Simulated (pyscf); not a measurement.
F–SnH: [singlet] + hydrogen (H₂) -> SnH₂ [singlet] + hydrogen fluoride (HF), a four-centre exchange (singlet surface; F–Sn, H–H broken, H–Sn, F–H formed). Structures and frequencies: ωB97X-D3(BJ)/def2-SVP in PySCF. Energies in kcal/mol from the separated reactants.

Small-basis levels: PySCF, no dispersion term, spherical d functions. AM1 to PM7: differences of heats of formation from MOPAC, which are fitted to 298 K values and so differ in kind from electronic energies by zero-point and thermal terms. GFN2-xTB: tblite. 

| level | barrier | reaction energy |
|---|---|---|
| MP2/6-31G*+LANL2DZ | 34.7 | +35.9 |
| SVWN5/6-31G*+LANL2DZ | 10.5 | +29.2 |
| BP86/6-31G*+LANL2DZ | 21.9 | +31.5 |
| B3LYP/LANL2DZ | 27.3 | +32.6 |
| B3LYP/6-31G*+LANL2DZ | 26.2 | +31.6 |
| B3LYP/6-311+G**+LANL2DZ | 23.4 | +23.7 |
| PBE/def2-SVP | 11.6 | +23.5 |
| B3LYP/def2-SVP | 17.0 | +22.5 |
| GFN2-xTB | 29.5 | +27.2 |
| AM1 | 39.0 | +13.8 |
| PM3 | 55.3 | +28.5 |
| PM6 | 43.5 | +48.6 |
| ωB97M-D3(BJ)/def2-TZVP | 21.7 | +21.7 |

Against the last row the barrier runs from -11.2 (SVWN5/6-31G*+LANL2DZ) to +33.6 kcal/mol (PM3). At MP2/6-31G*+LANL2DZ, SVWN5/6-31G*+LANL2DZ, BP86/6-31G*+LANL2DZ, B3LYP/LANL2DZ, B3LYP/6-31G*+LANL2DZ, B3LYP/6-311+G**+LANL2DZ, PBE/def2-SVP, B3LYP/def2-SVP, PM6 this geometry lies under the separated products. That alone doesn't rule out a barrier, since a saddle that leads to a bound adduct can lie under the separated species. Each entry is a single point on another level's saddle. ωB97M-D3(BJ)/def2-TZVP has limits of its own. On the product side the descent ends in a bound adduct, 8.6 kcal/mol under the separated species and 7.2 kcal/mol under the saddle at ωB97X-D3(BJ)/def2-TZVP. At the saddle there is also a short H–Sn contact that neither side keeps. This is the saddle that the search found; another between the same sides may lie lower. In the def2 sets elements past Kr carry core potentials, without spin-orbit coupling.
